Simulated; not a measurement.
# Molecular dynamics of C2H4 + H3N

The input (input.yaml):

```yaml
crystal:
  periodic: [false, false, false]
  atoms:
    - { symbol: "N", position_ang: [0.084189, -0.011663, -2.212374] }
    - { symbol: H, position_ang: [-0.408324, 0.842719, -2.469287] }
    - { symbol: H, position_ang: [0.914003, -0.047146, -2.802855] }
    - { symbol: H, position_ang: [-0.51045, -0.782062, -2.514665] }
    - { symbol: C, position_ang: [-0.537026, 0.107981, 2.059992] }
    - { symbol: C, position_ang: [0.512717, -0.109111, 1.26955] }
    - { symbol: H, position_ang: [-0.457754, 0.088642, 3.151925] }
    - { symbol: H, position_ang: [-1.529824, 0.316263, 1.647564] }
    - { symbol: H, position_ang: [0.432012, -0.08928, 0.174076] }
    - { symbol: H, position_ang: [1.500456, -0.316345, 1.696174] }
basis:
  gaussian: { orbitals: def2-SVP }
hamiltonian:
  xc: pbe0
md:
  timestep: 1.0
  n_steps: 300
  ensemble: nve
  temperature: 100.0
  initial_velocities: maxwell_boltzmann
  seed: 474846
scf:
  lower_state_search: "off"
```

Launched with:

```bash
$ dft run input.yaml --threads 1 --pin off --max-ram 2048MiB --backend cpu --events-out ev --progress --plain --runs-dir out
```

It starts from a relaxed structure.

Output, in part (step lines, the closing report, with atoms numbered from 0):

```
md step     0: t =     0.00 fs  T =   100.0 K  F+E_penalty+E_count = -3670.03040701 eV  E_kin = 0.103408 eV  conserved = -3669.92699901 eV  (14 SCF iters)
md step     1: t =     1.00 fs  T =    90.4 K  F+E_penalty+E_count = -3670.01941536 eV  E_kin = 0.093433 eV  conserved = -3669.92598187 eV  (17 SCF iters)
md step     2: t =     2.00 fs  T =    73.3 K  F+E_penalty+E_count = -3670.00029407 eV  E_kin = 0.075760 eV  conserved = -3669.92453418 eV  (17 SCF iters)
md step     3: t =     3.00 fs  T =    67.5 K  F+E_penalty+E_count = -3669.99427703 eV  E_kin = 0.069846 eV  conserved = -3669.92443085 eV  (17 SCF iters)
md step     4: t =     4.00 fs  T =    74.9 K  F+E_penalty+E_count = -3670.00306855 eV  E_kin = 0.077411 eV  conserved = -3669.92565706 eV  (17 SCF iters)
md step     5: t =     5.00 fs  T =    79.6 K  F+E_penalty+E_count = -3670.00887482 eV  E_kin = 0.082316 eV  conserved = -3669.92655889 eV  (17 SCF iters)
md step     6: t =     6.00 fs  T =    70.8 K  F+E_penalty+E_count = -3669.99901758 eV  E_kin = 0.073189 eV  conserved = -3669.92582850 eV  (17 SCF iters)
md step     7: t =     7.00 fs  T =    57.9 K  F+E_penalty+E_count = -3669.98439241 eV  E_kin = 0.059908 eV  conserved = -3669.92448445 eV  (17 SCF iters)
[... lines left out ...]
md step   297: t =   297.00 fs  T =    36.4 K  F+E_penalty+E_count = -3669.96328991 eV  E_kin = 0.037624 eV  conserved = -3669.92566568 eV  (18 SCF iters)
md step   298: t =   298.00 fs  T =    34.2 K  F+E_penalty+E_count = -3669.96051273 eV  E_kin = 0.035358 eV  conserved = -3669.92515468 eV  (17 SCF iters)
md step   299: t =   299.00 fs  T =    35.9 K  F+E_penalty+E_count = -3669.96221549 eV  E_kin = 0.037091 eV  conserved = -3669.92512428 eV  (17 SCF iters)
md step   300: t =   300.00 fs  T =    41.9 K  F+E_penalty+E_count = -3669.96895555 eV  E_kin = 0.043349 eV  conserved = -3669.92560697 eV  (18 SCF iters)
Total energy: -3669.96898307 eV, -134.8688725337 hartree
Atom 0 at     0.148669    -0.007965    -2.404889 Å, force     0.213882    -0.429624     0.552290 eV/Å
Atom 1 at     0.515197    -0.179034    -3.337644 Å, force    -0.061956    -0.041550    -0.046000 eV/Å
Atom 2 at     0.001597    -0.924516    -1.958493 Å, force     0.068620     0.412187    -0.310741 eV/Å
Atom 3 at    -0.768797     0.408699    -2.503111 Å, force    -0.236700     0.066752    -0.134997 eV/Å
Atom 4 at    -0.568994    -0.098306     2.149098 Å, force     0.689879     0.406522    -0.553552 eV/Å
Atom 5 at     0.495594     0.142024     1.373512 Å, force    -0.299954    -0.197612     0.208804 eV/Å
Atom 6 at    -0.467847    -0.407876     3.176369 Å, force     0.135888    -0.175237     0.600411 eV/Å
Atom 7 at    -1.583464     0.069720     1.811599 Å, force    -0.397919    -0.058675    -0.300954 eV/Å
Atom 8 at     0.413674     0.431650     0.322843 Å, force    -0.085259     0.106624    -0.095497 eV/Å
Atom 9 at     1.518711     0.028362     1.745987 Å, force    -0.026480    -0.089386     0.080236 eV/Å
Dipole moment:    -0.199954    -0.194923    -0.265797 e Å
```

The steps, from the saved trajectory:

| time (fs) | T (K) | potential energy less start (eV) | conserved less start (meV/atom) |
| --- | --- | --- | --- |
| 0 | 100 | 0.000 | 0.00 |
| 10 | 77 | 0.024 | 0.06 |
| 20 | 64 | 0.038 | 0.12 |
| 30 | 53 | 0.050 | 0.14 |
| 40 | 45 | 0.059 | 0.13 |
| 50 | 48 | 0.055 | 0.15 |
| 60 | 44 | 0.060 | 0.21 |
| 70 | 49 | 0.055 | 0.21 |
| 80 | 54 | 0.049 | 0.16 |
| 90 | 47 | 0.056 | 0.13 |
| 100 | 47 | 0.057 | 0.15 |
| 110 | 45 | 0.058 | 0.18 |
| 120 | 45 | 0.058 | 0.16 |
| 130 | 46 | 0.057 | 0.13 |
| 140 | 55 | 0.048 | 0.15 |
| 150 | 47 | 0.057 | 0.23 |
| 160 | 53 | 0.051 | 0.25 |
| 170 | 57 | 0.047 | 0.21 |
| 180 | 60 | 0.044 | 0.20 |
| 190 | 60 | 0.043 | 0.23 |
| 200 | 53 | 0.051 | 0.24 |
| 210 | 60 | 0.043 | 0.18 |
| 220 | 63 | 0.039 | 0.11 |
| 230 | 57 | 0.045 | 0.09 |
| 240 | 48 | 0.055 | 0.14 |
| 250 | 35 | 0.068 | 0.14 |
| 260 | 43 | 0.059 | 0.08 |
| 270 | 37 | 0.066 | 0.08 |
| 280 | 35 | 0.068 | 0.13 |
| 290 | 41 | 0.063 | 0.16 |
| 300 | 42 | 0.061 | 0.14 |

All steps were run. The conserved energy stayed within 0.27 meV per atom of its start (net change 0.14 meV per atom), so the integration is sound. Over the second half the temperature averaged 0.50 of the 100 K drawn at the start: a run that starts near a minimum puts about half its kinetic energy into the potential. A run of 0.3 ps of so small a system gives no equilibrium averages.

The same pairs are bonded in the first frame and the last. Pairs count as bonded within 1.25 times the sum of covalent radii (0.12 Å more for H–H).

Last frame:

```xyz
10
Properties=species:S:1:pos:R:3
N 0.149 -0.008 -2.405
H 0.515 -0.179 -3.338
H 0.002 -0.924 -1.958
H -0.769 0.409 -2.503
C -0.569 -0.098 2.149
C 0.496 0.142 1.373
H -0.468 -0.408 3.176
H -1.583 0.070 1.812
H 0.414 0.432 0.323
H 1.519 0.028 1.746
```

Time of the run: 5.7 min on 1 thread of Arm Neoverse V2, with other jobs on the host, peak memory 0.13 GiB.
